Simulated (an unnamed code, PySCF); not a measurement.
System: sum formula H7Si3O (charge 0, doublet). It need not be the lowest isomer of its formula. 
Structure (B3LYP-D3(BJ)/def2-TZVP (unnamed code) minimum search):
```
Si
O 1 1.6697
H 2 0.9616 1 117.87
Si 1 2.3411 2 107.34 3 170.52
H 4 1.4824 1 110.52 2 62.71
H 4 1.4838 5 108.98 1 -117.39
H 4 1.4856 5 108.54 6 -118.37
Si 1 2.3507 2 112.73 3 42.98
H 8 1.4830 1 108.30 2 -174.98
H 8 1.4857 9 108.80 1 -118.74
H 8 1.4870 9 108.81 10 -117.09
```
Charge 0, spin multiplicity 2.


Wanted: enthalpy of formation at 298 K (from the atomisation energy, B3LYP-D3(BJ)/def2-TZVP harmonic zero-point and thermal terms from PySCF, and the atoms' enthalpies of formation in the G2/97 table, which holds older values for B and Si; no spin-orbit terms, and no core term in the frozen-core levels), in eV. Valence correlation only, unless marked. UHF or UKS for open shells. Spin-orbit coupling is left out. No relativistic terms. The coupled-cluster limit lacks core correlation, which all-electron functionals hold. CBS marks a two-point X^-3 extrapolation of the correlation energy; Hartree-Fock from the larger set.

| level | program | enthalpy of formation at 298 K (eV) |
|---|---|---|
| HF/6-31G* | unnamed code | 9.04 |

Task: Predict the CCSD(T)/CBS(cc-pV(T+d)Z,cc-pV(Q+d)Z) result (unnamed code).

Result: -0.78 eV
